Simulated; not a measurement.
System: C₃H₇O, charge 0, multiplicity 2. SMILES: C[C](C)O
Geometry: optimised at B3LYP-D3(BJ)/def2-TZVP.

Wanted: atomisation energy, in kcal/mol. Set-up: no spin-orbit coupling; UHF or UKS for open shells; valence correlation only; dispersion terms only where a functional's name holds one; non-relativistic; atomisation electronic, to ground-state atoms. CBS marks a two-point X^-3 extrapolation of the correlation energy; Hartree-Fock from the larger set. The bracket is a focal-point correction in the basis named. Ab initio and DFT rows: single points at B3LYP-D3(BJ) geometries.

| species | coefficient | E at B3LYP/STO-3G, Eh | E at B3LYP/def2-TZVPD, Eh |
|---|---|---|---|
| C[C](C)O | -1 | -191.21886 | -193.78919 |
| C atom | +3 | -37.35240 | -37.85953 |
| H atom | +7 | -0.46753 | -0.50215 |
| O atom | +1 | -74.03486 | -75.09698 |

Coupled cluster is a level with limits of its own, used here on species with T1 under 0.025 (0.045 for open shells) and stable references: RI-MP2/CBS(cc-pVTZ,cc-pVQZ)+[CCSD(T)-MP2]/cc-pVDZ. Value to compare with, RI-MP2/CBS(cc-pVTZ,cc-pVQZ)+[CCSD(T)-MP2]/cc-pVDZ: 1008.5 kcal/mol. 1 Eh = 627.5095 kcal/mol.

**Question.** Work the quantity out at each level, and compare with RI-MP2/CBS(cc-pVTZ,cc-pVQZ)+[CCSD(T)-MP2]/cc-pVDZ.

**Answer.** 
- B3LYP/STO-3G: the sum of coefficient times E is 1.85409 Eh, or 1163.46 kcal/mol. Result: 1163.5 kcal/mol. Its difference against RI-MP2/CBS(cc-pVTZ,cc-pVQZ)+[CCSD(T)-MP2]/cc-pVDZ is 155.0 kcal/mol.
- B3LYP/def2-TZVPD: the sum of coefficient times E is 1.59857 Eh, or 1003.12 kcal/mol. Result: 1003.1 kcal/mol. Its difference against RI-MP2/CBS(cc-pVTZ,cc-pVQZ)+[CCSD(T)-MP2]/cc-pVDZ is -5.4 kcal/mol.
